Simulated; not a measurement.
Compare A (`C/C=C(\N)F`) with its isomer B (`CCC(=N)F`).

Computed with an electronic-structure code on PBE0-D4/def2-TZVP structures; ΔE is electronic, products minus reactants. CCSD(T)/CBS is the MP2 limit (def2-TZVPP, def2-QZVPP) plus CCSD(T) − MP2 in def2-TZVPP, frozen cores. DFT in def2-TZVPP. B3LYP here is the variant with VWN-RPA as its local correlation; programs differ in this. One conformer a species, not always the lowest.

Task: Which is lower in electronic energy at CCSD(T)/CBS, and by how much? (Best estimate.)

Result: the program gave: B, by 10.7 kcal/mol.

Task: Give E(B) − E(A) in kcal/mol with r2SCAN-D4, B2PLYP, PBE0-D4, LDA (SPW92), HF/def2-TZVPP, CCSD/def2-TZVPP, B3LYP. (An estimate is asked.)

Result: The calculation gave: r2SCAN-D4 -9.8, B2PLYP -10.6, PBE0-D4 -9.0, LDA (SPW92) -6.1, HF/def2-TZVPP -11.8, CCSD/def2-TZVPP -11.5, B3LYP -9.7. None reverses the order clearly.

Task: Does the order hold for the free energy at 298.15 K (harmonic terms from PBE0-D4)? (Best estimate.)

Result: Computed: Yes: G(B) − G(A) = -10.2 kcal/mol, for one conformer each.

Largest T1 diagnostic: 0.012.

Leaving LDA and LC-ωPBE aside and taking each functional with its dispersion term where it has one, the values, not all of them listed here, spread over 2.3 kcal/mol, from ωB97X-V to HSE06-D4. LDA lies +3.2 kcal/mol from PBE without D4. At CCSD(T), def2-SVP lies −3.2 kcal/mol from the extrapolated value and def2-TZVPP −1.0 kcal/mol.

Wall-clock times of runs on species here (11 atoms): PBE0-D4/def2-TZVPP single point (2 runs), 2.1 to 2.4 s each; CCSD(T)/def2-SVP single point (2 runs), 4.6 to 6.5 s each; PBE0-D4/def2-TZVP relaxation (2 runs), 19 to 24 s each; PBE0-D4/def2-TZVP vibrational analysis (2 runs), 2 to 2.7 min each. They ran on 4 threads of Arm Neoverse V1 (where recorded). Some hosts were shared, so the times are rough. The program was a development build.
